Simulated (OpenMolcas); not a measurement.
# One shape, several levels: triplet C2

Wanted: a comparison of 6 runs (UB3LYP/STO-3G, UM06-2X/STO-3G, UPBE/STO-3G, UPBE0/STO-3G, USVWN5/STO-3G, ROCCSD(T)/STO-3G) of triplet C2. 

Program for the calculation: OpenMolcas 26.06.

2 further runs of the same task are left out: 2 set aside as unsound or not needed.

## 1. The structure to begin with

The species is C2 (2 atoms), meant as a triplet with charge 0. As SMILES of the parent species, `[C]#[C]`. The shape is that of a PBE0-D4/def2-TZVP optimisation. That shape belongs to the parent species and isn't relaxed for this state.

Bond lengths: C1–C2 1.246 Å.

## 2. The energy at UB3LYP/STO-3G (run 1)

test.inp reads:

```
* C2 Kohn-Sham DFT

&GATEWAY
  BasLib=$CurrDir
  Coord
  2
  angstrom
  C        0.000000       0.000000      -0.042700
  C        0.000000       0.000000       1.203460
  Basis=STO-3G
  Group=NoSym

&SEWARD
  GridInput
  Grid=UltraFine
  End of Grid

&SCF
  UHF
  Spin=3
  KSDFT=B3LYP
  Thresholds=1e-10 1e-07 1e-07 1e-05
  PrOrbitals=1 1
```

The basis set STO-3G is read from a file made from the Basis Set Exchange's data (not shown).

Command:

```console
$ export MOLCAS_MEM=1860
$ pymolcas test.inp > test.log
```

Standard output:

```text
--- Start Module: gateway ---
[...]
--- Stop Module: gateway /rc=_RC_ALL_IS_WELL_ ---
--- Start Module: seward ---
[...]
      Basis functions           10
--- Stop Module: seward /rc=_RC_ALL_IS_WELL_ ---
--- Start Module: scf ---
[...]
       Convergence after  21 Iterations
[...]
::    Total KS-DFT energy                             -74.9345752920
[...]
      Total spin, S                                     1.0003120503
[...]
      Total electronic charge=   12.000000
      Total            charge=   -0.000000
[...]
      Dipole Moment (debye):
      Origin of the operator (angstrom)=    0.0000    0.0000    0.5804
                   X= -7.5673E-17               Y= -1.2310E-15               Z=  2.5683E-09           Total=  2.5683E-09
      Quadrupole Moment (debye*angstrom):
[...]
--- Stop Module: scf /rc=_RC_ALL_IS_WELL_ ---
[...]
```

Run time: 5.4 s. Hardware: 1 thread of Arm Neoverse V1, shared host; peak memory 0.37 GiB.

## 3. A single-point energy at UM06-2X/STO-3G (run 2)

test.input reads:

```
* C2 Kohn-Sham DFT

&gateway
 baslib=$CurrDir
 coord
 2
 angstrom
 C        0.000000       0.000000      -0.042700
 C        0.000000       0.000000       1.203460
 basis=STO-3G
 group=NoSym

&seward
 gridinput
 Grid=UltraFine
 End of Grid

&scf
 uhf
 spin=3
 ksdft=M062X
 thresholds=1e-10 1e-07 1e-07 1e-05
 prorbitals=1 1
```

The basis set STO-3G is read from a file made from the Basis Set Exchange's data (not shown).

Command:

```console
$ export MOLCAS_MEM=1860
$ pymolcas test.input > test.log
```

Standard output:

```text
--- Start Module: gateway ---
[...]
--- Stop Module: gateway /rc=_RC_ALL_IS_WELL_ ---
--- Start Module: seward ---
[...]
      Basis functions           10
--- Stop Module: seward /rc=_RC_ALL_IS_WELL_ ---
--- Start Module: scf ---
[...]
       Convergence after  17 Iterations
[...]
::    Total KS-DFT energy                             -74.9278280818
[...]
      Total spin, S                                     1.0005507836
[...]
      Total electronic charge=   12.000000
      Total            charge=   -0.000000
[...]
      Dipole Moment (debye):
      Origin of the operator (angstrom)=    0.0000    0.0000    0.5804
                   X=  1.0735E-16               Y= -4.6595E-16               Z=  4.0435E-07           Total=  4.0435E-07
      Quadrupole Moment (debye*angstrom):
[...]
--- Stop Module: scf /rc=_RC_ALL_IS_WELL_ ---
[...]
```

Wall time 5.1 s (1 thread of Arm Neoverse V1, shared host); peak memory 0.37 GiB.

Run 3 isn't shown in full; the table further down has it.

## 4. A single-point energy at UPBE0/STO-3G (run 4)

test.inp reads:

```
>>> EXPORT MOLCAS_PRINT=2
&GATEWAY
BASLIB = $CurrDir
COORD
2
angstrom
C        0.000000       0.000000      -0.042700
C        0.000000       0.000000       1.203460
BASIS = STO-3G
GROUP = NoSym
&SEWARD
GRIDINPUT
Grid=UltraFine
End of Grid
&SCF
UHF
SPIN = 3
KSDFT = PBE0
THRESHOLDS = 1e-10 1e-07 1e-07 1e-05
PRORBITALS = 1 1
```

The basis set STO-3G is read from a file made from the Basis Set Exchange's data (not shown).

Command:

```console
$ export MOLCAS_MEM=1860
$ pymolcas test.inp > test.log
```

Standard output:

```text
--- Start Module: gateway ---
[...]
--- Stop Module: gateway /rc=_RC_ALL_IS_WELL_ ---
--- Start Module: seward ---
[...]
      Basis functions           10
--- Stop Module: seward /rc=_RC_ALL_IS_WELL_ ---
--- Start Module: scf ---
[...]
       Convergence after  22 Iterations
[...]
::    Total KS-DFT energy                             -74.8438767777
[...]
      Total spin, S                                     1.0003954625
[...]
      Total electronic charge=   12.000000
      Total            charge=   -0.000000
[...]
      Dipole Moment (debye):
      Origin of the operator (angstrom)=    0.0000    0.0000    0.5804
                   X= -2.2533E-16               Y=  1.1056E-15               Z=  1.8319E-09           Total=  1.8319E-09
      Quadrupole Moment (debye*angstrom):
[...]
--- Stop Module: scf /rc=_RC_ALL_IS_WELL_ ---
[...]
```

Run time: 5.1 s. Hardware: 1 thread of Arm Neoverse V1, shared host; peak memory 0.37 GiB.

Run 5 isn't shown in full; the table further down has it.

## 5. The energy at ROCCSD(T)/STO-3G (run 6)

test.input reads:

```
* C2 CCSD(T)

&gateway
  baslib=$CurrDir
  coord
  2
  angstrom
  C        0.000000       0.000000      -0.042700
  C        0.000000       0.000000       1.203460
  basis=STO-3G
  group=NoSym

&seward

&scf
  uhf
  spin=3
  thresholds=1e-10 1e-07 1e-07 1e-05
  prorbitals=1 1

&rasscf
  fileorb=$Project.UnaOrb
  spin=3
  nactel=2 0 0
  inactive=5
  ras2=2
  outorbitals=Canonical
  orblisting=Nothing

&motra
  jobiph
  frozen=2

&ccsdt
  cct
  triples=3
  iterations=80
  accuracy=1e-08
  extrapolation=5 4
```

The basis set STO-3G is read from a file made from the Basis Set Exchange's data (not shown).

Command:

```console
$ export MOLCAS_MEM=1860
$ pymolcas test.input > test.log
```

Standard output:

```text
--- Start Module: gateway ---
[...]
--- Stop Module: gateway /rc=_RC_ALL_IS_WELL_ ---
[...]
      Basis functions           10
[...]
       Convergence after  16 Iterations
[...]
::    Total SCF energy                                -74.4938030814
[...]
      Total spin, S                                     1.0024259767
[...]
      Number of active orbitals                  2
[...]
      Spin quantum number                      1.0
[...]
      Active orbitals                            2
[...]
      Number of CSFs                             1
[...]
      Number of root(s) required                 1
[...]
      Convergence after  6 iterations
[...]
      printout of CI-coefficients larger than  0.05 for root  1
      energy=     -74.490065
      conf/sym  11     Coeff  Weight
             1  uu   1.00000 1.00000
      Natural orbitals and occupation numbers for root  1
      sym 1:   1.000000   1.000000
      ************************************************************************************************************************
      *                                                    Final results                                                     *
[...]
::    RASSCF root number  1 Total energy:    -74.49006500
[...]
      Total electronic charge=   12.000000
      Total            charge=   -0.000000
[...]
      Dipole Moment (debye):
      Origin of the operator (angstrom)=    0.0000    0.0000    0.5804
                   X=  2.6045E-14               Y=  7.1940E-15               Z= -2.1092E-13           Total=  2.1264E-13
      Quadrupole Moment (debye*angstrom):
[...]
--- Start Module: motra ---
[...]
      *** WARNING: Default frozen orbitals is overwritten by user input.
      *** Default values:   2
[...]
--- Stop Module: motra /rc=_RC_ALL_IS_WELL_ ---
--- Start Module: ccsdt ---
[...]
      Convergence after                    16  Iterations
      Total energy (diff) :     -74.63487705      -0.00000001
[...]
 METHOD                       : CCSD+T(CCSD)+<T3(1)WT1>+<T3(1)UT2> = CCSD(T)
[...]
       CCSD     =       -74.6348770466117
[...]
--- Stop Module: ccsdt /rc=_RC_ALL_IS_WELL_ ---
[...]
```

Run time: 2.5 s. Hardware: 1 thread of Arm Neoverse V1, shared host; peak memory 0.37 GiB.

## 6. The series

```
run             level  integration grid  frozen core orbitals  energy (Eh)  dipole moment (D)  HOMO energy (eV)  LUMO energy (eV)  wall time
  1     UB3LYP/STO-3G         UltraFine                     –   -74.934575               0.00             -6.61             -3.85      5.4 s
  2    UM06-2X/STO-3G         UltraFine                     –   -74.927828               0.00             -7.85             -2.19      5.1 s
  3       UPBE/STO-3G         UltraFine                     –   -74.839982               0.00             -5.41             -5.02      5.4 s
  4      UPBE0/STO-3G         UltraFine                     –   -74.843877               0.00             -6.86             -3.45      5.1 s
  5     USVWN5/STO-3G         UltraFine                     –   -74.204436               0.00             -5.29                 –      5.1 s
  6  ROCCSD(T)/STO-3G                 –                     2   -74.637756                  –                 –                 –      2.5 s
```

## 7. Summary of results

| quantity | value |
| --- | --- |
| run 6: total energy | -74.63776 Eh |
| run 6: (T) correction | -2.88 mEh |

**Reading.** Totals of different functionals can't be ranked against each other. In runs 1, 2, 3, 4, 5, 6 the basis is minimal, so the values are rough. All runs together took 29 s, the longest 5.4 s.
